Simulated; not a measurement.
# H2N2Si: harmonic frequencies at the relaxed geometry in Python

At which frequencies does H2N2Si vibrate? Wanted for H2N2Si: harmonic frequencies at the relaxed geometry.

Program: an electronic-structure code, driven from Python. Level of theory: PBE0+D3(BJ)/cc-pVDZ. These are calculated values, not measurements.

## 1. Starting point

Bond lengths: N1–Si2 1.753 Å, Si2–N3 1.753 Å, N1–H4 1.025 Å, N3–H5 1.026 Å. Angles: N1–Si2–N3 102.4°, Si2–N1–H4 105.7°, Si2–N3–H5 105.7°.

The script reads h2n2si.xyz:

```xyz
5

N    -1.34230   -0.15740   -0.24210
Si    0.03570   -1.23430   -0.12310
N     1.35040   -0.12510    0.21390
H    -1.05300    0.71490    0.21290
H     1.00910    0.80190   -0.06160
```

## 2. Script

Contents of freq_h2n2si.py:

```python
"""Vibrations and zero-point energy of H2N2Si."""

import itertools
import warnings

import dft as az
from ase.data import atomic_numbers, covalent_radii
import numpy as np

warnings.simplefilter("ignore", az.DeckWarning)

mol = az.Crystal.molecule_from_extxyz("h2n2si.xyz")

calculation = (
    mol.calculation()
    .basis(gaussian="cc-pVDZ")
    .functional("PBE0", dispersion="d3bj")
)
symbols = [site.symbol for site in mol.cartesian_sites]
start = np.array([site.position_ang for site in mol.cartesian_sites], dtype=float)
summary = calculation.relax(force_tolerance=0.003).run(threads=1).report
end = np.array(summary["positions_ang"])

# pairs closer than 1.2 times the sum of covalent radii, before or after
radius = [covalent_radii[atomic_numbers[s]] for s in symbols]
span = lambda where, i, j: np.linalg.norm(where[i] - where[j])
bonded = [(i, j) for i, j in itertools.combinations(range(len(symbols)), 2) if min(span(start, i, j), span(end, i, j)) < 1.2 * (radius[i] + radius[j])]
print("pair        before    after (A)")
for i, j in bonded:
    print(f"{symbols[i]}{i}-{symbols[j]}{j}".ljust(10), f"{span(start, i, j):8.4f} {span(end, i, j):8.4f}")

# frequencies need a stationary point, so they are taken at the relaxed geometry
minimum = az.Crystal.molecule()
for symbol, place in zip(symbols, end):
    minimum = minimum.atom(symbol, place.tolist())
vibrating = (
    minimum.calculation()
    .basis(gaussian="cc-pVDZ")
    .functional("PBE0", dispersion="d3bj")
    .phonons(temperatures=(298.15, 498.15, 100))
)
vib = vibrating.run(threads=1).report["vibrations"]
sums = vib["harmonic_sums"]
modes = [m["omega_inv_cm"] for m in sums["modes_at_gamma"] if m["rigid_motion"] == "no"]
print("frequencies (1/cm):", " ".join(f"{w:.0f}" for w in modes))
print("imaginary modes:", sum(w < 0 for w in modes), " zero-point energy:", round(sums["zero_point_energy_ev"], 4), "eV")
print("T (K)   F_vib (eV)   S_vib (meV/K)   C_vib (meV/K)")
for row in zip(sums["temperatures_k"], sums["vibrational_free_energy_ev"], vib["entropy_ev_per_k"], vib["heat_capacity_ev_per_k"]):
    print(f"{row[0]:6.1f} {row[1]:11.4f} {1000 * row[2]:13.4f} {1000 * row[3]:15.4f}")
```

## 3. The run

The run is started by

```
> python freq_h2n2si.py
```

Standard output:

```text
pair        before    after (A)
N0-Si1       1.7529   1.6014
N0-H3        1.0255   1.0205
Si1-N2       1.7528   1.6014
N2-H4        1.0255   1.0205
frequencies (1/cm): 211 282 450 582 651 922 1293 3605 3605
imaginary modes: 0  zero-point energy: 0.7192 eV
T (K)   F_vib (eV)   S_vib (meV/K)   C_vib (meV/K)
 298.1      0.6939        0.2325          0.3257
 398.1      0.6653        0.3378          0.4011
 498.1      0.6266        0.4336          0.4532
```

Run time: 41 s. Hardware: 1 thread of Arm Neoverse V1, shared host; peak memory 0.19 GiB.

## 4. What each run gave

The 2 runs, in the order started:

```csv
run,kind of run,energy from run 1 (eV),SCF cycles in all,CPU time (s)
1,relaxation,0.0000,118,23
2,phonons,0.0000,112,17
```

## 5. Path of the relaxation of run 1

The steps of the relaxation:

| step | E - E(step 1) (eV) | largest force component (eV/Å) |
| --- | --- | --- |
| 1 | 0.0000 | 2.3541 |
| 2 | -0.4915 | 3.0700 |
| 3 | -1.1079 | 1.4276 |
| 4 | -1.7592 | 1.7980 |
| 5 | -2.1652 | 0.7789 |
| 6 | -2.4682 | 0.6513 |
| 7 | -2.6824 | 0.7818 |
| 8 | -2.8201 | 0.4125 |
| 9 | -2.8551 | 0.2754 |
| 10 | -2.8279 | 1.3594 |
| 11 | -2.8575 | 0.0741 |
| 12 | -2.8583 | 0.0805 |
| 13 | -2.8588 | 0.0195 |
| 14 | -2.8588 | 0.0032 |
| 15 | -2.8588 | 0.0002 |

Step 1 is the start. Step 10 was tried and not accepted.

Before: Bond lengths: N1–Si2 1.753 Å, Si2–N3 1.753 Å, N1–H4 1.025 Å, N3–H5 1.026 Å. Angles: N1–Si2–N3 102.4°, Si2–N1–H4 105.7°, Si2–N3–H5 105.7°.

After: Bond lengths: N1–Si2 1.601 Å, Si2–N3 1.601 Å, N1–H4 1.020 Å, N3–H5 1.020 Å. Angles: N1–Si2–N3 162.2°, Si2–N1–H4 119.1°, Si2–N3–H5 119.1°.

## 6. Vibrations

Frequencies (cm⁻¹; negative: imaginary): 211, 282, 450, 582, 651, 922, 1293, 3605, 3605.

## 7. What came out

```
                             quantity        value
                        runs compared            2
     moves of the relaxation of run 1           13
               energy gained in run 1     2.859 eV
last largest force component of run 1  0.0002 eV/Å
                    highest frequency    3605 cm⁻¹
                      imaginary modes            0
                    zero-point energy     0.719 eV
```

Run 1: After 13 moves the largest shift is 1.299 Å. So large a move can change the bonding: the results belong to the relaxed structure. All frequencies are real, so the geometry is a minimum. The values are harmonic; measured fundamentals also hold anharmonic shifts, mostly downward for stretches. The frequencies are harmonic and unscaled, in a modest basis.
